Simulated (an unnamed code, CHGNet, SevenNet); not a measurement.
Equilibrium lattice constant a of InSe (R3m, No. 160) at several levels of theory

No measured lattice constant is listed here.

```tsv
level (code)	value (Å)
CHGNet 0.3.0	4.125
SevenNet-0	4.084
SevenNet-l3i5	4.092
LDA (unnamed code)	3.973
PBE (unnamed code)	4.087
PBEsol (unnamed code)	[?]
r²SCAN (unnamed code)	[?]
```

Task: Complete the blanks.

Result: 
- PBEsol (unnamed code), value (Å): 4.009
- r²SCAN (unnamed code), value (Å): 4.044

SevenNet-0, SevenNet-l3i5: the structure is the same layered one, but its layers lie further apart than at any of the first-principles levels. LDA: LDA has no dispersion term either, though it tends to give short spacings of layers, chains or molecules. PBE, r²SCAN: for a layered or molecular solid the relaxed cell lies over 5 % above the published volume, where the minimum can be shallow. PBE, PBEsol, r²SCAN: the cell comes from a level without a dispersion term, which matters for the spacing of layers, chains or molecules. Cutoffs differ between the levels. The unnamed code's density-functional and Hartree–Fock values are scalar-relativistic unless marked +SOC, with PAW data made under PBE.

Machine-learned potentials (CHGNet 0.3.0, SevenNet-0, SevenNet-l3i5) are trained on DFT data: a solid inside that data is no test of them.
